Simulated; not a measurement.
Program: an electronic-structure code.

Input:

```yaml
crystal:
  periodic: [false, false, false]
  atoms:
    - { symbol: C, position_ang: [-0.505226, -0.369768, 1.25803] }
    - { symbol: C, position_ang: [-0.223261, 0.667756, 0.131922] }
    - { symbol: Cl, position_ang: [0.985485, 1.979215, 0.743812] }
    - { symbol: C, position_ang: [0.383365, 0.070503, -1.16303] }
    - { symbol: "N", position_ang: [0.685877, -1.222576, -1.21084] }
    - { symbol: H, position_ang: [0.419986, -0.916667, 1.523423] }
    - { symbol: H, position_ang: [-1.255661, -1.100943, 0.892675] }
    - { symbol: H, position_ang: [-0.904166, 0.140744, 2.156711] }
    - { symbol: H, position_ang: [-1.145538, 1.249434, -0.117659] }
    - { symbol: H, position_ang: [0.533488, 0.818612, -1.982317] }
    - { symbol: H, position_ang: [1.091052, -1.373209, -2.212227] }
basis:
  gaussian: { orbitals: STO-3G }
hamiltonian:
  xc: revpbe
md:
  timestep: -0.5
  n_steps: 25
  ensemble: nvt_nose_hoover
  temperature: 300.0
  initial_velocities: maxwell_boltzmann
  seed: 605902
  nose_hoover: { tau: 300.0, chain_length: 1 }
```

Run as:

```bash
$ dft run input.yaml --threads 1 --pin off --max-ram 2048MiB --backend cpu --events-out ev --progress --plain --runs-dir out
```

Question: Does this input run?

Answer: The input was rejected before any iteration.

```
Error: invalid value for `md.timestep`: must be finite and > 0; got -0.5 fs
```

Timing: the revPBE/STO-3G dynamics run behind this (11 atoms in its input) lasted 0.02 s of wall time on one thread of Intel Xeon 6975P-C (Granite Rapids). The host was shared with other jobs. The program was a development build.
